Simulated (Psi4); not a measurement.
# HF/cc-pVDZ run of C2H6Si (SMILES CC[SiH]), part 2 of 2

Psi4 1.11. The steps go on from the part before.

### Step 3. The triplet

Input file job.dat:

```
memory 2200 mb

molecule system {
  0 3
  C     -0.593600     0.495600    -0.562700
  C      0.423400    -0.563800    -0.158900
  Si     1.475100    -0.358700     1.398700
  H     -1.208900     0.173100    -1.407700
  H     -0.098000     1.423000    -0.860500
  H     -1.258400     0.736300     0.269500
  H      1.051000    -0.864800    -1.004300
  H     -0.103000    -1.497700     0.133400
  H      0.401100     0.410600     2.175300
  symmetry c1
}

set basis cc-pVDZ
set reference uhf
set puream true
set e_convergence 1e-09
set d_convergence 1e-08
set scf_type pk
set maxiter 100

e_tot, wfn = gradient('scf', return_wfn=True)
oeprop(wfn, 'MAYER_INDICES', 'DIPOLE', 'QUADRUPOLE')
```

Run with:

```
$ psi4 -n 1 job.dat job.out
```

job.out:

```text
Psi4 1.11 release

gradient() will perform analytic gradient computation.

   => Loading Basis Set <=

    Name: CC-PVDZ
    Role: ORBITAL
    Keyword: BASIS

         ---------------------------------------------------------
                                   SCF
                              UHF Reference
                        1 Threads,   2098 MiB Core
         ---------------------------------------------------------

  ==> Geometry <==

    Molecular point group: c1
    Full point group: C1

    Geometry (in Angstrom), charge = 0, multiplicity = 3:

       Center              X                  Y                   Z               Mass
    ------------   -----------------  -----------------  -----------------  -----------------
         C           -1.248513971108     0.676047200595    -1.075805912652    12.000000000000
         C           -0.231513971108    -0.383352799405    -0.672005912652    12.000000000000
         SI           0.820186028892    -0.178252799405     0.885594087348    27.976926534650
         H           -1.863813971108     0.353547200595    -1.920805912652     1.007825032230
         H           -0.752913971108     1.603447200595    -1.373605912652     1.007825032230
         H           -1.913313971108     0.916747200595    -0.243605912652     1.007825032230
         H            0.396086028892    -0.684352799405    -1.517405912652     1.007825032230
         H           -0.757913971108    -1.317252799405    -0.379705912652     1.007825032230
         H           -0.253813971108     0.591047200595     1.662194087348     1.007825032230

  Running in c1 symmetry.

  Rotational constants: A =      1.01408  B =      0.16833  C =      0.15381 [cm^-1]
  Rotational constants: A =  30401.27519  B =   5046.36018  C =   4611.11144 [MHz]
  Nuclear repulsion =   95.800476581944153

  Charge       = 0
  Multiplicity = 3
  Electrons    = 32
  Nalpha       = 17
  Nbeta        = 15

  ==> Algorithm <==

  SCF Algorithm Type is PK.
  DIIS enabled.
  MOM disabled.
  Fractional occupation disabled.
  Guess Type is SAD.
  Energy threshold   = 1.00e-09
  Density threshold  = 1.00e-08
  Integral threshold = 1.00e-12

  ==> Primary Basis <==

  Basis Set: CC-PVDZ
    Blend: CC-PVDZ
    Number of shells: 38
    Number of basis functions: 76
    Number of Cartesian functions: 79
    Spherical Harmonics?: true
    Max angular momentum: 2

  ==> Integral Setup <==

  Using in-core PK algorithm.
   Calculation information:
      Number of atoms:                   9
      Number of AO shells:              38
      Number of primitives:            124
      Number of atomic orbitals:        79
      Number of basis functions:        76

      Integral cutoff                 1.00e-12
      Number of threads:                 1

  Performing in-core PK
  Using 8564402 doubles for integral storage.
  We computed 274726 shell quartets total.
  Whereas there are 274911 unique shell quartets.

  ==> DiskJK: Disk-Based J/K Matrices <==

    J tasked:                  Yes
    K tasked:                  Yes
    wK tasked:                  No
    Memory [MiB]:             1573
    Schwarz Cutoff:          1E-12

  Minimum eigenvalue in the overlap matrix is 6.6328202574E-03.
  Reciprocal condition number of the overlap matrix is 1.1662899262E-03.
    Using symmetric orthogonalization.

  ==> Pre-Iterations <==

  SCF Guess: Superposition of Atomic Densities via on-the-fly atomic UHF (no occupation information).

   -------------------------
    Irrep   Nso     Nmo
   -------------------------
     A         76      76
   -------------------------
    Total      76      76
   -------------------------

  ==> Iterations <==

                        Total Energy        Delta E     RMS |[F,P]|

   @UHF iter SAD:  -367.38004764645444   -3.67380e+02   0.00000e+00
   @UHF iter   1:  -367.96401389934476   -5.83966e-01   4.94032e-03 DIIS/ADIIS
   @UHF iter   2:  -368.04808235523853   -8.40685e-02   2.47333e-03 DIIS/ADIIS
   @UHF iter   3:  -368.06877616241189   -2.06938e-02   5.35176e-04 DIIS/ADIIS
   @UHF iter   4:  -368.07104378319775   -2.26762e-03   1.10827e-04 DIIS/ADIIS
   @UHF iter   5:  -368.07117578291013   -1.32000e-04   5.03788e-05 DIIS
   @UHF iter   6:  -368.07120923377465   -3.34509e-05   2.41849e-05 DIIS
   @UHF iter   7:  -368.07121925215768   -1.00184e-05   1.32161e-05 DIIS
   @UHF iter   8:  -368.07122323001045   -3.97785e-06   6.88566e-06 DIIS
   @UHF iter   9:  -368.07122450314739   -1.27314e-06   2.54411e-06 DIIS
   @UHF iter  10:  -368.07122465875040   -1.55603e-07   8.35152e-07 DIIS
   @UHF iter  11:  -368.07122467202123   -1.32708e-08   3.71037e-07 DIIS
   @UHF iter  12:  -368.07122467461653   -2.59530e-09   1.94415e-07 DIIS
   @UHF iter  13:  -368.07122467546361   -8.47081e-10   7.25441e-08 DIIS
   @UHF iter  14:  -368.07122467557429   -1.10674e-10   2.27347e-08 DIIS
   @UHF iter  15:  -368.07122467558162   -7.33280e-12   9.93035e-09 DIIS
  Energy and wave function converged.

  ==> Post-Iterations <==

   @Spin Contamination Metric:   4.306896838E-03
   @S^2 Expected:                2.000000000E+00
   @S^2 Observed:                2.004306897E+00
   @S   Expected:                1.000000000E+00
   @S   Observed:                1.000000000E+00

    Orbital Energies [Eh]
    ---------------------

    Alpha Occupied:

       1A    -68.789747     2A    -11.229300     3A    -11.227619
       4A     -6.140445     5A     -4.251186     6A     -4.247275
       7A     -4.240095     8A     -1.027760     9A     -0.855151
      10A     -0.683776    11A     -0.605807    12A     -0.569016
      13A     -0.523421    14A     -0.495288    15A     -0.428845
      16A     -0.392436    17A     -0.283248

    Alpha Virtual:

      18A      0.131801    19A      0.187880    20A      0.204985
      21A      0.239375    22A      0.243982    23A      0.273655
      24A      0.284586    25A      0.359114    26A      0.411610
      27A      0.452159    28A      0.469996    29A      0.474948
      30A      0.504246    31A      0.509589    32A      0.534631
      33A      0.609449    34A      0.616186    35A      0.670460
      36A      0.695970    37A      0.810132    38A      0.832770
      39A      0.863587    40A      0.885809    41A      0.889389
      42A      0.902142    43A      0.911732    44A      0.942192
      45A      0.968923    46A      1.075918    47A      1.211369
      48A      1.255577    49A      1.328143    50A      1.462997
      51A      1.558577    52A      1.622154    53A      1.684918
      54A      1.693551    55A      1.715023    56A      1.838947
      57A      1.866011    58A      1.893539    59A      1.917565
      60A      1.948426    61A      1.974167    62A      1.984509
      63A      1.999725    64A      2.091916    65A      2.172621
      66A      2.247267    67A      2.296806    68A      2.333012
      69A      2.432234    70A      2.526014    71A      2.552644
      72A      2.759387    73A      2.797320    74A      2.846421
      75A      2.876275    76A      2.950202

    Beta Occupied:

       1A    -68.778527     2A    -11.228496     3A    -11.225326
       4A     -6.123268     5A     -4.232832     6A     -4.225530
       7A     -4.222043     8A     -1.019191     9A     -0.842604
      10A     -0.620137    11A     -0.591935    12A     -0.536767
      13A     -0.514870    14A     -0.487330    15A     -0.401604

    Beta Virtual:

      16A      0.017867    17A      0.099948    18A      0.175722
      19A      0.207691    20A      0.238299    21A      0.246079
      22A      0.255545    23A      0.283647    24A      0.294333
      25A      0.375700    26A      0.462659    27A      0.498506
      28A      0.535692    29A      0.540463    30A      0.554476
      31A      0.574846    32A      0.594573    33A      0.626911
      34A      0.656636    35A      0.691909    36A      0.731009
      37A      0.830964    38A      0.844564    39A      0.868855
      40A      0.890404    41A      0.894446    42A      0.910049
      43A      0.918960    44A      0.946246    45A      0.992543
      46A      1.102154    47A      1.217911    48A      1.264260
      49A      1.336885    50A      1.465362    51A      1.564781
      52A      1.625969    53A      1.694288    54A      1.702304
      55A      1.726445    56A      1.845050    57A      1.869631
      58A      1.896153    59A      1.918849    60A      1.950114
      61A      1.976942    62A      1.987281    63A      2.002451
      64A      2.094894    65A      2.183243    66A      2.251099
      67A      2.301309    68A      2.334509    69A      2.434014
      70A      2.527723    71A      2.554353    72A      2.759971
      73A      2.799966    74A      2.847665    75A      2.877549
      76A      2.952208

    Final Occupation by Irrep:
              A
    DOCC [    15 ]
    SOCC [     2 ]
    NA   [    17 ]
    NB   [    15 ]

  @UHF Final Energy:  -368.07122467558162

   => Energetics <=

    Nuclear Repulsion Energy =             95.8004765819441531
    One-Electron Energy =                -696.7025291592265148
    Two-Electron Energy =                 232.8308279017007578
    Total Energy =                       -368.0712246755815613

  UHF NO Occupations:
  HONO-2 :   15  A 1.9982814
  HONO-1 :   16  A 1.0000000
  HONO-0 :   17  A 1.0000000
  LUNO+0 :   18  A 0.0017186
  LUNO+1 :   19  A 0.0002438
  LUNO+2 :   20  A 0.0001159
  LUNO+3 :   21  A 0.0000460

Computation Completed

Properties will be evaluated at   0.000000,   0.000000,   0.000000 [a0]

Properties computed using the SCF density matrix

 Multipole Moments:

 ------------------------------------------------------------------------------------
     Multipole            Electronic (a.u.)      Nuclear  (a.u.)        Total (a.u.)
 ------------------------------------------------------------------------------------

 L = 1.  Multiply by 2.5417464519 to convert [e a0] to [Debye]
 Dipole X            :          4.8852397           -4.8060404            0.0791993
 Dipole Y            :         -1.5698288            1.3678035           -0.2020253
 Dipole Z            :          3.2615144           -3.5177048           -0.2561904
 Magnitude           :                                                    0.3357384

 ------------------------------------------------------------------------------------

	total time  =          3 seconds =       0.05 minutes

         ------------------------------------------------------------
                                   SCF GRAD
         ------------------------------------------------------------

  ==> Geometry <==

    Molecular point group: c1
    Full point group: C1

    Geometry (in Angstrom), charge = 0, multiplicity = 3:

       Center              X                  Y                   Z               Mass
    ------------   -----------------  -----------------  -----------------  -----------------
         C           -1.248513971108     0.676047200595    -1.075805912652    12.000000000000
         C           -0.231513971108    -0.383352799405    -0.672005912652    12.000000000000
         SI           0.820186028892    -0.178252799405     0.885594087348    27.976926534650
         H           -1.863813971108     0.353547200595    -1.920805912652     1.007825032230
         H           -0.752913971108     1.603447200595    -1.373605912652     1.007825032230
         H           -1.913313971108     0.916747200595    -0.243605912652     1.007825032230
         H            0.396086028892    -0.684352799405    -1.517405912652     1.007825032230
         H           -0.757913971108    -1.317252799405    -0.379705912652     1.007825032230
         H           -0.253813971108     0.591047200595     1.662194087348     1.007825032230

  Nuclear repulsion =   95.800476581944153

  ==> Basis Set <==

  Basis Set: CC-PVDZ
    Blend: CC-PVDZ
    Number of shells: 38
    Number of basis functions: 76
    Number of Cartesian functions: 79
    Spherical Harmonics?: true
    Max angular momentum: 2

  ==> DirectJKGrad: Integral-Direct SCF Gradients <==

    Gradient:                    1
    J tasked:                  Yes
    K tasked:                  Yes
    wK tasked:                  No
    Integrals threads:           1
    Schwarz Cutoff:          1E-12

  -Total Gradient:
     Atom            X                  Y                   Z
    ------   -----------------  -----------------  -----------------
       1       -0.005324523884    -0.010608605679    -0.005703770627
       2       -0.005110475881     0.040460318534     0.016427788098
       3        0.028270622659    -0.029195028040    -0.007172051649
       4       -0.001740724638     0.003258208560    -0.001875214557
       5        0.000115209531    -0.000607828496    -0.000098006957
       6        0.000942380560    -0.000050593570     0.000560992093
       7        0.002485465001    -0.002098180672     0.002608160076
       8        0.001458895777    -0.007507060691     0.008742599673
       9       -0.021096849120     0.006348770052    -0.013490496150

	total time  =          7 seconds =       0.12 minutes

Properties will be evaluated at   0.000000,   0.000000,   0.000000 [a0]
OEProp: No title given, name of density matrix used for the following properties is 'SCF alpha density'

 Multipole Moments:

 ------------------------------------------------------------------------------------
     Multipole            Electronic (a.u.)      Nuclear  (a.u.)        Total (a.u.)
 ------------------------------------------------------------------------------------

 L = 1.  Multiply by 2.5417464519 to convert [e a0] to [Debye]
 Dipole X            :          4.8852397           -4.8060404            0.0791993
 Dipole Y            :         -1.5698288            1.3678035           -0.2020253
 Dipole Z            :          3.2615144           -3.5177048           -0.2561904
 Magnitude           :                                                    0.3357384

 L = 2.  Multiply by 1.3450342976 to convert [e a0^2] to [Debye ang]
 Quadrupole XX       :       -119.0873214           98.5234589          -20.5638624
 Quadrupole XY       :         33.7761805          -34.3592396           -0.5830590
 Quadrupole XZ       :        -83.5097975           83.9434176            0.4336201
 Quadrupole YY       :        -58.0767290           36.2753280          -21.8014010
 Quadrupole YZ       :         19.8468597          -20.0408031           -0.1939434
 Quadrupole ZZ       :       -134.1530579          112.4128253          -21.7402326
 Traceless XX        :        -15.3149519           16.1195882            0.8046362
 Traceless YY        :         45.6956404          -46.1285427           -0.4329023
 Traceless ZZ        :        -30.3806885           30.0089546           -0.3717339

 ------------------------------------------------------------------------------------

  Mayer Bond Indices:

  Total Bond Index:
  Irrep: 1 Size: 9 x 9

                 1                   2                   3                   4                   5

    1     0.00000000000000     1.05009954656050     0.00254883547034     0.98064112663909     0.98231191749983
    2     1.05009954656050     0.00000000000000     0.99144544356628     0.00021438778822    -0.00349090156710
    3     0.00254883547034     0.99144544356628     0.00000000000000     0.01030868058316    -0.00095931428491
    4     0.98064112663909     0.00021438778822     0.01030868058316     0.00000000000000    -0.00757608083190
    5     0.98231191749983    -0.00349090156710    -0.00095931428491    -0.00757608083190     0.00000000000000
    6     0.98033570275378    -0.00053266210491    -0.00324270268315    -0.00734315330910    -0.00628197503308
    7    -0.00134691799544     0.96223535765162    -0.00345957948168    -0.00194859864759    -0.00142106559776
    8    -0.00464313017412     0.95109095590958    -0.00064113271858    -0.00209513309963     0.00711733960252
    9     0.00001181132179     0.00000557818710     0.95726758932650     0.00036078064694    -0.00009142363006

                 6                   7                   8                   9

    1     0.98033570275378    -0.00134691799544    -0.00464313017412     0.00001181132179
    2    -0.00053266210491     0.96223535765162     0.95109095590958     0.00000557818710
    3    -0.00324270268315    -0.00345957948168    -0.00064113271858     0.95726758932650
    4    -0.00734315330910    -0.00194859864759    -0.00209513309963     0.00036078064694
    5    -0.00628197503308    -0.00142106559776     0.00711733960252    -0.00009142363006
    6     0.00000000000000     0.00722179924205    -0.00161279808932     0.00299110459766
    7     0.00722179924205     0.00000000000000    -0.00583857202085     0.00520801848404
    8    -0.00161279808932    -0.00583857202085     0.00000000000000     0.00019224391035
    9     0.00299110459766     0.00520801848404     0.00019224391035     0.00000000000000

  Alpha Contribution:
  Irrep: 1 Size: 9 x 9

                 1                   2                   3                   4                   5

    1     0.00000000000000     0.52566900946752    -0.00283389518694     0.49164870326513     0.49084957877156
    2     0.52566900946752     0.00000000000000     0.47355465114532    -0.00030488121041    -0.00183251150470
    3    -0.00283389518694     0.47355465114532     0.00000000000000     0.00452738907782    -0.00051899413688
    4     0.49164870326513    -0.00030488121041     0.00452738907782     0.00000000000000    -0.00399249911109
    5     0.49084957877156    -0.00183251150470    -0.00051899413688    -0.00399249911109     0.00000000000000
    6     0.49053306531958    -0.00046836278333    -0.00212958716672    -0.00383944867674    -0.00307064587423
    7    -0.00040422222283     0.48229372749140    -0.00399467591053    -0.00092425185114    -0.00073205372262
    8    -0.00241887374577     0.48175175721224    -0.01575136110450    -0.00103706507976     0.00402564412606
    9    -0.00054392048780    -0.00281909500982     0.47740235358955     0.00011455317034    -0.00018392280737

                 6                   7                   8                   9

    1     0.49053306531958    -0.00040422222283    -0.00241887374577    -0.00054392048780
    2    -0.00046836278333     0.48229372749140     0.48175175721224    -0.00281909500982
    3    -0.00212958716672    -0.00399467591053    -0.01575136110450     0.47740235358955
    4    -0.00383944867674    -0.00092425185114    -0.00103706507976     0.00011455317034
    5    -0.00307064587423    -0.00073205372262     0.00402564412606    -0.00018392280737
    6     0.00000000000000     0.00362958963151    -0.00086490904559     0.00137727485798
    7     0.00362958963151     0.00000000000000    -0.00380889626868     0.00260234244994
    8    -0.00086490904559    -0.00380889626868     0.00000000000000    -0.00055984573887
    9     0.00137727485798     0.00260234244994    -0.00055984573887     0.00000000000000

  Beta Contribution:
  Irrep: 1 Size: 9 x 9

                 1                   2                   3                   4                   5

    1     0.00000000000000     0.52443053709298     0.00538273065727     0.48899242337396     0.49146233872828
    2     0.52443053709298     0.00000000000000     0.51789079242096     0.00051926899863    -0.00165839006240
    3     0.00538273065727     0.51789079242096     0.00000000000000     0.00578129150534    -0.00044032014802
    4     0.48899242337396     0.00051926899863     0.00578129150534     0.00000000000000    -0.00358358172082
    5     0.49146233872828    -0.00165839006240    -0.00044032014802    -0.00358358172082     0.00000000000000
    6     0.48980263743420    -0.00006429932157    -0.00111311551643    -0.00350370463236    -0.00321132915884
    7    -0.00094269577261     0.47994163016022     0.00053509642885    -0.00102434679645    -0.00068901187514
    8    -0.00222425642835     0.46933919869734     0.01511022838592    -0.00105806801987     0.00309169547646
    9     0.00055573180959     0.00282467319692     0.47986523573695     0.00024622747660     0.00009249917731

                 6                   7                   8                   9

    1     0.48980263743420    -0.00094269577261    -0.00222425642835     0.00055573180959
    2    -0.00006429932157     0.47994163016022     0.46933919869734     0.00282467319692
    3    -0.00111311551643     0.00053509642885     0.01511022838592     0.47986523573695
    4    -0.00350370463236    -0.00102434679645    -0.00105806801987     0.00024622747660
    5    -0.00321132915884    -0.00068901187514     0.00309169547646     0.00009249917731
    6     0.00000000000000     0.00359220961053    -0.00074788904373     0.00161382973968
    7     0.00359220961053     0.00000000000000    -0.00202967575218     0.00260567603409
    8    -0.00074788904373    -0.00202967575218     0.00000000000000     0.00075208964922
    9     0.00161382973968     0.00260567603409     0.00075208964922     0.00000000000000

  Atomic Valences:

 #  #
 Irrep: 1
      1:    3.989958892075774
      2:    3.951067705991307
      3:    1.953267819777970
      4:    0.972562009769181
      5:    0.969608496157551
      6:    0.971535315373933
      7:    0.960650441634382
      8:    0.943569773319952
      9:    0.965945702844319

    Psi4 run time: 0:00:09.75
```

It took 11 s on 1 thread of Intel Xeon Platinum 8488C (Sapphire Rapids), shared host; peak memory 0.36 GiB.

### Step 4. Summary of results

This closing draws on all 2 parts.

Level: HF/cc-pVDZ.

| quantity | value |
| --- | --- |
| singlet: total energy | -368.09845 Eh |
| singlet: dipole moment | 1.19 D |
| singlet: HOMO energy | -8.56 eV |
| singlet: LUMO energy | 0.89 eV |
| singlet: HOMO–LUMO gap | 9.45 eV |
| singlet: largest force on an atom | 0.489 eV/Å |
| triplet: total energy | -368.07122 Eh |
| triplet: dipole moment | 0.85 D |
| triplet: HOMO energy (highest over α and β) | -7.71 eV |
| triplet: LUMO energy (lowest over α and β) | 0.49 eV |
| triplet: ⟨S²⟩ | 2.004 |
| triplet: largest force on an atom | 2.261 eV/Å |
| vertical energy of the triplet above the singlet | 0.741 eV |

**Reading.** At this shape the triplet lies 0.74 eV (71.5 kJ/mol) above the singlet. The largest force (singlet) is 0.49 eV/Å: the shape isn't a stationary point for this species at this level.
